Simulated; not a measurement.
Worked example: C2H3F3 + C4H4O2 → CHF3O + C5H6O

Species: C2H3F3 (1,1,1-trifluoroethane) `CC(F)(F)F`, singlet; C4H4O2 `C#CCC(=O)O`, singlet; CHF3O `OC(F)(F)F`, singlet; C5H6O (4-pentyne-2-one) `C#CCC(C)=O`, singlet. The partners trade CH3 for OH; both sit on C, so the bond types are kept.

Shapes, held fixed at every level: PBE0-D4/def2-TZVP. Flexible molecules stand in one conformer, not always the lowest. Programs: an electronic-structure code. The zero-point and thermal change to 298 K, harmonic and unscaled (PBE0-D4/def2-TZVP), is -2.9 kJ/mol.

At CCSD(T)/CBS estimate; 1 Eh = 2625.50 kJ/mol:

| species | energy (Eh) |
| --- | --- |
| C2H3F3 | -377.301889 |
| C4H4O2 | -304.906094 |
| CHF3O | -413.214085 |
| C5H6O | -268.974336 |

Q: Work out ΔH(298 K) of the reaction at this level.

A: 
1. Products less reactants: (-413.214085) + (-268.974336) − [(-377.301889) + (-304.906094)] = 0.019562 Eh = +51.4 kJ/mol.
2. With the thermal change: +51.4 + (-2.9) = +48.5 kJ/mol.

Other levels give +45.8 (MP2/def2-SVP) to +51.6 kJ/mol (SPW92/def2-TZVPP). No measured value is set beside it here. The CBS estimate extrapolates MP2 from def2-TZVPP and def2-QZVPP and adds CCSD(T) − MP2 in the triple-zeta set, cores frozen.

Cost: 32 of the runs behind this (inputs of 6 to 12 atoms) took 0.7 s to 2.4 min of wall time each (median 2.4 s), on 2 to 4 threads of Intel Xeon 6975P-C (where recorded). Some hosts were shared, and the program was a development build.
